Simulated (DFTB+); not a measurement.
Size of the dipole moment of organics with nitrogen, in D, species as SMILES. Conventions: SCC-DFTB with the Slater-Koster set that CP2K ships; spin-orbit terms left out. First-principles and DFTB rows: single points at B3LYP-D3(BJ) geometries (unnamed code).

Measured values: NIST CCCBDB, as tabulated in the package chemicals; dipoles are vibrational averages and may belong to another conformer or a mix. 

The rows were drawn at random among computed neutral closed-shell members with both values; the withheld row is one of them. Species whose geometry shows other bonds than their SMILES are left out. No case is left out for the size of its miss. Left out are saddle points of the reference geometry, anions that the best level run finds unbound, excited spin states, species near biochemistry, cases with under five habitual levels, runs that failed or whose electronic state is in doubt, and table entries that another table contradicts. Sets whose x spans too little for a line are not fitted, and dipoles under 0.25 D at any level are left out.

| case | SCC-DFTB (DFTB+) (x) | measured (y) |
|---|---|---|
| O=C(C)N | 3.32 | 3.76 |
| CC#N [acetonitrile] | 2.59 | 3.92 |
| c1ccc[nH]1 | 1.92 | 1.84 |
| n1ccccc1 [pyridine] | 1.07 | 2.19 |
| NC (CH5N) | 0.64 | 1.31 |
| C=N (CH3N) | 1.01 | 2.00 |

Question: Fit y = a + b·x by least squares, and use it to estimate the measured value for C=CC#N, where SCC-DFTB (DFTB+) gives 2.48 D.

Answer: Means: x 1.7583, y 2.5033. Sums about the means: Sxx 5.4411, Sxy 4.9603. Slope b = Sxy/Sxx = 0.9116, intercept a = mean y - b·mean x = 0.900; the rows scatter about the line by 0.462 (root mean square). Prediction for C=CC#N: 3.16 D. The measured value is 3.87 D, so the fit misses by -0.71 D, against -1.39 D without it. The fit is meant for species like these alone.
